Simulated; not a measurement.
Born–Oppenheimer molecular dynamics of BClH4O (7 atoms, charge 0, multiplicity 1). It starts at the highest image of a converged band. Of that band: Neighbouring images differ by up to 1.3 eV, so the band resolves the path poorly. A vibrational analysis at the climbing image gives one clearly imaginary mode, 1355i cm⁻¹: a first-order saddle point.

Theory: RKS r2SCAN-D4/6-31G*.

| Property | Result |
| --- | --- |
| ensemble | NVE (velocity Verlet) |
| time step | 0.5 fs |
| steps asked | 200 |
| starting velocities drawn for | 300 K |
| seed | 11311 |

Frames 2.5 fs apart, positions in Å, forces in eV/Å.

Velocities at 65.0 fs (Å/ps):

```
B -5.54 -18.24 16.91
O -2.55 -5.13 -9.85
H 14.65 0.26 9.03
H 0.84 26.20 -13.81
Cl 2.40 1.12 1.46
H -6.14 95.83 -20.86
H 6.14 115.45 -50.86
```

```xyz
7
Properties=species:S:1:pos:R:3:forces:R:3 time_fs=65.0 energy_less_start_eV=-1.693 T=2920
B -0.091 -0.429 0.351 0.53 1.14 0.85
O -0.128 -0.381 1.734 -0.73 0.23 -0.75
H -0.992 -0.140 2.188 1.13 -0.60 -1.10
H 1.030 -0.350 -0.231 -1.39 -0.54 0.73
Cl -1.596 -0.236 -0.617 0.46 -0.23 0.27
H 0.157 6.711 -1.358 -0.01 0.50 -0.11
H 0.138 7.448 -1.524 0.01 -0.50 0.11
7
Properties=species:S:1:pos:R:3:forces:R:3 time_fs=67.5 energy_less_start_eV=-1.639 T=2835
B -0.102 -0.471 0.393 0.71 1.67 -2.06
O -0.135 -0.393 1.709 0.95 -0.28 0.91
H -0.933 -0.155 2.183 -0.68 -0.16 -0.10
H 0.988 -0.304 -0.240 -1.25 -0.88 0.91
Cl -1.590 -0.234 -0.613 0.27 -0.36 0.33
H 0.141 6.978 -1.417 0.01 0.82 -0.26
H 0.154 7.710 -1.645 -0.01 -0.83 0.26
7
Properties=species:S:1:pos:R:3:forces:R:3 time_fs=70.0 energy_less_start_eV=-1.486 T=2599
B -0.111 -0.504 0.424 -0.52 1.60 -4.29
O -0.138 -0.407 1.688 1.60 -0.40 3.38
H -0.911 -0.180 2.171 -1.53 0.08 0.53
H 0.879 -0.310 -0.199 0.45 -0.85 0.06
Cl -1.583 -0.232 -0.608 0.00 -0.43 0.32
H 0.126 7.279 -1.486 -0.08 -1.14 0.46
H 0.170 7.936 -1.755 0.08 1.14 -0.46
7
Properties=species:S:1:pos:R:3:forces:R:3 time_fs=72.5 energy_less_start_eV=-1.340 T=2375
B -0.123 -0.528 0.432 -2.23 1.22 -4.21
O -0.137 -0.422 1.680 -0.60 0.25 5.97
H -0.963 -0.205 2.179 0.61 -0.47 -0.75
H 0.801 -0.364 -0.158 2.52 -0.58 -1.21
Cl -1.576 -0.230 -0.603 -0.29 -0.41 0.21
H 0.107 7.538 -1.537 0.06 0.48 -0.25
H 0.188 8.206 -1.883 -0.06 -0.48 0.25
7
Properties=species:S:1:pos:R:3:forces:R:3 time_fs=75.0 energy_less_start_eV=-1.632 T=2824
B -0.145 -0.545 0.417 -0.20 1.28 -3.15
O -0.137 -0.436 1.692 -0.64 0.02 3.93
H -0.992 -0.254 2.151 0.54 -0.28 -0.50
H 0.852 -0.456 -0.176 0.86 -0.70 -0.28
Cl -1.570 -0.230 -0.598 -0.56 -0.31 0.00
H 0.091 7.815 -1.599 0.12 0.70 -0.44
H 0.204 8.457 -2.001 -0.12 -0.70 0.44
7
Properties=species:S:1:pos:R:3:forces:R:3 time_fs=77.5 energy_less_start_eV=-1.725 T=2970
B -0.169 -0.555 0.385 2.66 0.87 -0.83
O -0.139 -0.450 1.719 0.86 -0.54 -0.18
H -0.997 -0.319 2.097 -1.20 0.20 0.60
H 0.953 -0.586 -0.212 -1.39 -0.40 0.76
Cl -1.565 -0.230 -0.592 -0.93 -0.13 -0.35
H 0.081 8.122 -1.679 -0.23 -0.97 0.73
H 0.215 8.678 -2.100 0.23 0.97 -0.73
7
Properties=species:S:1:pos:R:3:forces:R:3 time_fs=80.0 energy_less_start_eV=-1.653 T=2857
B -0.178 -0.560 0.348 3.66 0.10 1.74
O -0.140 -0.466 1.746 -0.66 -0.44 -1.93
H -1.056 -0.375 2.070 0.19 0.14 0.17
H 0.980 -0.740 -0.208 -1.87 0.12 0.76
Cl -1.561 -0.230 -0.588 -1.32 0.09 -0.74
H 0.060 8.392 -1.730 0.13 0.41 -0.38
H 0.235 8.936 -2.228 -0.13 -0.41 0.38
7
Properties=species:S:1:pos:R:3:forces:R:3 time_fs=82.5 energy_less_start_eV=-1.599 T=2774
B -0.168 -0.565 0.321 2.43 -0.38 3.70
O -0.142 -0.484 1.766 -1.89 -0.32 -2.67
H -1.105 -0.423 2.055 1.45 0.16 -0.16
H 0.902 -0.889 -0.162 -0.63 0.29 0.02
Cl -1.559 -0.230 -0.584 -1.37 0.25 -0.88
H 0.046 8.678 -1.798 0.21 0.53 -0.57
H 0.249 9.179 -2.340 -0.21 -0.53 0.57
7
Properties=species:S:1:pos:R:3:forces:R:3 time_fs=85.0 energy_less_start_eV=-1.496 T=2616
B -0.145 -0.571 0.314 -0.38 -0.08 4.84
O -0.150 -0.503 1.776 -0.09 -0.31 -3.45
H -1.082 -0.459 2.034 -0.17 0.37 0.33
H 0.794 -1.024 -0.117 1.59 -0.30 -1.02
Cl -1.560 -0.230 -0.582 -0.95 0.32 -0.70
H 0.041 8.987 -1.889 -0.37 -0.72 0.95
H 0.254 9.398 -2.428 0.37 0.72 -0.95
7
Properties=species:S:1:pos:R:3:forces:R:3 time_fs=87.5 energy_less_start_eV=-1.555 T=2705
B -0.123 -0.579 0.333 -0.58 -0.79 3.71
O -0.159 -0.523 1.773 1.27 -0.25 -3.33
H -1.068 -0.474 2.032 -1.25 0.49 0.57
H 0.763 -1.172 -0.125 0.91 0.22 -0.58
Cl -1.562 -0.229 -0.581 -0.35 0.32 -0.37
H 0.021 9.268 -1.944 0.20 0.30 -0.49
H 0.274 9.644 -2.553 -0.20 -0.30 0.49
7
Properties=species:S:1:pos:R:3:forces:R:3 time_fs=90.0 energy_less_start_eV=-1.595 T=2767
B -0.104 -0.591 0.372 0.02 -2.05 1.04
O -0.165 -0.544 1.758 -0.71 0.00 -1.25
H -1.109 -0.461 2.058 1.02 0.34 -0.28
H 0.784 -1.302 -0.164 -0.56 1.45 0.49
Cl -1.565 -0.227 -0.581 0.23 0.25 -0.01
H 0.010 9.561 -2.019 0.28 0.33 -0.65
H 0.285 9.880 -2.657 -0.28 -0.33 0.65
7
Properties=species:S:1:pos:R:3:forces:R:3 time_fs=92.5 energy_less_start_eV=-1.550 T=2700
B -0.085 -0.613 0.417 -0.35 -2.20 -1.92
O -0.172 -0.565 1.739 -0.73 0.16 1.20
H -1.101 -0.428 2.070 1.12 0.24 -0.44
H 0.779 -1.351 -0.178 -0.70 1.65 0.86
Cl -1.567 -0.226 -0.581 0.66 0.15 0.30
H 0.010 9.869 -2.121 -0.48 -0.41 1.08
H 0.285 10.101 -2.734 0.48 0.41 -1.08
```

Of the whole run (100 fs, mean temperature of the second half 2736 K): The conserved energy stayed within 0.29 meV per atom of its start (net change -0.016 meV per atom), so the integration is sound. The kinetic energy rose, since the run started high on the potential surface and went downhill. It ends in pieces (BClH2O + H2), so much of that is their flight and rotation, not heat. A run of 0.1 ps of so small a system gives no equilibrium averages. The orbitals stay closed-shell, which can raise the energy where a bond breaks towards radicals; this wasn't checked here.

Time of the run: 8 min on 1 thread of Arm Neoverse V1, on a shared host, peak memory 0.11 GiB.
